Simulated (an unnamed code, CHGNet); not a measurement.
For SrMoO₄ (I4₁/a, No. 88), the machine-learned potential CHGNet 0.3.0 (trained on PBE and PBE+U data) gives:

* **lattice constant a**: 5.489 Å
* **lattice parameter c**: 12.155 Å

Q: What does r²SCAN+rVV10 (PAW; the unnamed code) give for the same quantities?

A: 
- lattice constant a: 5.384 Å (falls by 1.9 %)
- lattice parameter c: 11.894 Å (drops by 2.1 %)

Changes are worked out from the printed values.

Unless a cell is named, each level is at its own relaxed cell (CHGNet 0.3.0 15.26, r²SCAN+rVV10 14.37 Å³/atom).

The unnamed code's density-functional and Hartree–Fock values are scalar-relativistic unless marked +SOC, with PAW data made under PBE.
